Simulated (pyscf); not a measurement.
Single points on ωB97X-D3(BJ)/def2-SVP structures (PySCF, gas phase).

Question: Estimate by transition-state theory the rate constant of H₃C–Sn(CH₃)(CH₃)–CH₃ + ammonia (NH₃) → methane (CH₄) + H₃C–Sn(CH₃)(CH₃)–NH₂ (singlet surface; C–Sn, H–N broken, C–H, N–Sn formed) at 1200 K, with ωB97M-D3(BJ)/def2-TZVP energies (ideal gas, 1 atm, RRHO with modes under 100 cm⁻¹ raised to 100, one conformer, R ln 2 for chiral ones without a mode under 150 cm⁻¹; no tunnelling).

Answer: The electronic barrier is 42.9 kcal/mol and the thermal terms add +35.0, so ΔG‡ = 77.8 kcal/mol. With k_BT/h = 2.50e+13 s⁻¹ and RT = 2.385 kcal/mol, and a volume of 1.64e-19 cm³ per molecule at 1 atm, k = 2.7e-20 cm³ molecule⁻¹ s⁻¹. Wigner's tunnelling factor for 1110i cm⁻¹ would be 1.07. A shift of 1 kcal/mol in the barrier changes k by a factor 1.5. This is the saddle that the search found; another between the same sides may lie lower. Elements past Kr carry the def2 core potentials, without spin-orbit coupling.
